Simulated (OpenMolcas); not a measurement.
# H4N2 (hydrazine) at B3P86/def2-TZVPD

What is the vertical ionisation energy of H4N2 (hydrazine) at B3P86/def2-TZVPD? 

Program for the calculation: OpenMolcas 26.06.

### Step 1. The molecule

H4N2 has 6 atoms, charge 0, and is taken as a singlet. SMILES: `NN`. Geometry: relaxed at PBE0-D4/def2-TZVP.

Bond lengths: N1–N2 1.415 Å, N1–H3 1.014 Å, N1–H4 1.011 Å, N2–H5 1.014 Å, N2–H6 1.011 Å. Angles: N1–N2–H5 112.7°, N1–N2–H6 108.2°, N2–N1–H3 112.7°, N2–N1–H4 108.2°, H5–N2–H6 108.3°, H3–N1–H4 108.3°.

### Step 2. The energy at B3P86/def2-TZVPD

The input, job.input:

```
&gateway
  baslib=$CurrDir
  coord
  6
  bohr
  N     -0.25530200    -1.32602082     0.37019735
  N      0.84527450     1.10322211     0.16988638
  H     -2.03372326    -1.39386199    -0.34109557
  H      0.82902285    -2.55528767    -0.60981462
  H      0.19634254     2.08758045    -1.34113863
  H      0.41857434     2.08417894     1.75196509
  basis=def2-TZVPD
  group=NoSym

&seward

&scf
  ksdft=HYB_GGA_XC_B3P86
  prorbitals=1 1
```

The basis set def2-TZVPD is read from a file made from the Basis Set Exchange's data (not shown).

Run with:

```sh
$ export MOLCAS_MEM=1860
$ pymolcas job.input > job.log
```

Standard output:

```text
--- Start Module: gateway ---

                                              &GATEWAY

                       available to each process: 1.9 GB of memory, 1 thread

 Basis Set     1 Label: N.DEF2-TZVPD
 Basis set is read from library:.
 basistype.tbl is not found

 Basis Set     2 Label: H.DEF2-TZVPD
 Basis set is read from library:.
 basistype.tbl is not found

++    Symmetry information:
      ---------------------

                    Character Table for C1

                             E
                    a        1  x, y, xy, Rz, z, xz, Ry, yz, Rx, I
--

++    Basis set information:
      ----------------------

      Basis set label: N.DEF2-TZVPD.........

      Electronic valence basis set:
      ------------------
      Associated Effective Charge   7.000000 au
      Associated Actual Charge      7.000000 au
      Nuclear Model: Point charge

[... 136 lines left out ...]
      Nuclear repulsion energy =   41.83371101
[... 62 lines left out ...]
++ Convergence information
                                   [...]      iterations: Energy and convergence statistics
[... 14 lines left out ...]
       Convergence after  10 Iterations
[... 3 lines left out ...]
 *                                             SCF/KS-DFT Program, Final results                                             *
 *                                                       Final Results                                                       *
[... 53 lines left out ...]
      Total electronic charge=   18.000000

      Total            charge=   -0.000000
--

++    Molecular properties:
      ---------------------

      Charge (e):
                      =   -0.0000
      Dipole Moment (debye):
      Origin of the operator (angstrom)=    0.1266   -0.0478    0.1159
                   X= -1.3421E+00               Y=  5.0676E-01               Z= -1.2288E+00           Total=  1.8889E+00
      Quadrupole Moment (debye*angstrom):
      Origin of the operator (angstrom)=    0.1266   -0.0478    0.1159
                  XX= -1.4122E+01              XY= -1.0700E+00              XZ=  6.8195E-01              YY= -1.1573E+01
                  YZ=  1.7960E+00              ZZ= -1.3098E+01
      In traceless form (debye*angstrom)
                  XX= -1.7867E+00              XY= -1.6050E+00              XZ=  1.0229E+00              YY=  2.0369E+00
                  YZ=  2.6940E+00              ZZ= -2.5025E-01
--

--- Stop Module: scf /rc=_RC_ALL_IS_WELL_ ---
--- Module scf spent 10 seconds ---

.##################.
.# Happy landing! #.
.##################.

    Timing: Wall=15.90 User=11.45 System=3.10
```

Run time: 16 s. Hardware: 1 thread of Arm Neoverse V2, shared host; peak memory 0.65 GiB.

### Step 3. The doublet cation, same level

The input, job.input:

```
* H4N2 Kohn-Sham DFT

&GATEWAY
  BasLib=$CurrDir
  Coord
  6
  bohr
  N     -0.25530200    -1.32602082     0.37019735
  N      0.84527450     1.10322211     0.16988638
  H     -2.03372326    -1.39386199    -0.34109557
  H      0.82902285    -2.55528767    -0.60981462
  H      0.19634254     2.08758045    -1.34113863
  H      0.41857434     2.08417894     1.75196509
  Basis=def2-TZVPD
  Group=NoSym

&SEWARD

&SCF
  UHF
  Charge=1
  Spin=2
  KSDFT=HYB_GGA_XC_B3P86
  PrOrbitals=1 1
```

The basis set def2-TZVPD is read from a file made from the Basis Set Exchange's data (not shown).

Run with:

```sh
$ export MOLCAS_MEM=1860
$ pymolcas job.input > job.log
```

Standard output:

```text
--- Start Module: gateway ---

                                              &GATEWAY

                       available to each process: 1.9 GB of memory, 1 thread

 Basis Set     1 Label: N.DEF2-TZVPD
 Basis set is read from library:.
 basistype.tbl is not found

 Basis Set     2 Label: H.DEF2-TZVPD
 Basis set is read from library:.
 basistype.tbl is not found

++    Symmetry information:
      ---------------------

                    Character Table for C1

                             E
                    a        1  x, y, xy, Rz, z, xz, Ry, yz, Rx, I
--

++    Basis set information:
      ----------------------

      Basis set label: N.DEF2-TZVPD.........

      Electronic valence basis set:
      ------------------
      Associated Effective Charge   7.000000 au
      Associated Actual Charge      7.000000 au
      Nuclear Model: Point charge

[... 133 lines left out ...]
      Nuclear repulsion energy =   41.83371101
[... 63 lines left out ...]
++ Convergence information
                               UHF [...]      iterations: Energy and convergence statistics
[... 21 lines left out ...]
       Convergence after  16 Iterations
[... 3 lines left out ...]
 *                                             SCF/KS-DFT Program, Final results                                             *
 *                                                       Final Results                                                       *
[... 81 lines left out ...]
      Title: Natural orbitals
[... 43 lines left out ...]
--

++    Molecular properties:
      ---------------------

      Charge (e):
                      =    1.0000
      Dipole Moment (debye):
      Origin of the operator (angstrom)=    0.1266   -0.0478    0.1159
                   X= -1.2976E+00               Y=  4.9027E-01               Z= -1.1882E+00           Total=  1.8265E+00
      Center of Charge (angstrom)
                     X=   -0.14351833               Y=    0.05424472               Z=   -0.13144874
      Quadrupole Moment (debye*angstrom):
      Origin of the operator (angstrom)=    0.1266   -0.0478    0.1159
                  XX= -9.8237E+00              XY=  3.2532E-01              XZ=  3.2383E-01              YY= -4.8899E+00
                  YZ=  1.6080E+00              ZZ= -9.3407E+00
      In traceless form (debye*angstrom)
                  XX= -2.7084E+00              XY=  4.8798E-01              XZ=  4.8575E-01              YY=  4.6923E+00
                  YZ=  2.4120E+00              ZZ= -1.9839E+00
--

--- Stop Module: scf /rc=_RC_ALL_IS_WELL_ ---
--- Module scf spent 21 seconds ---

.##################.
.# Happy landing! #.
.##################.

    Timing: Wall=26.11 User=21.30 System=3.99
```

Run time: 26 s. Hardware: 1 thread of Arm Neoverse V2, shared host; peak memory 0.65 GiB.

### Step 4. Results

At B3P86/def2-TZVPD:

```
                                          quantity          value
                        singlet H4N2: total energy  -111.95671 Eh
                       singlet H4N2: dipole moment         1.89 D
                         singlet H4N2: HOMO energy       -7.15 eV
                         singlet H4N2: LUMO energy        0.20 eV
                       singlet H4N2: HOMO–LUMO gap        7.35 eV
                      doublet cation: total energy  -111.58326 Eh
doublet cation: HOMO energy (highest over α and β)      -15.30 eV
 doublet cation: LUMO energy (lowest over α and β)      -13.23 eV
                              doublet cation: ⟨S²⟩          0.755
vertical ionisation energy (to the doublet cation)      10.162 eV
```

In words: The vertical ionisation energy comes to 10.16 eV (234 kcal/mol). The negative HOMO energy of the first species, 7.15 eV, lies 3.01 eV below that difference. Mulliken charges (singlet H4N2) run from -0.44 on N1 to +0.24 on H4; in a basis this large or diffuse they mean little.
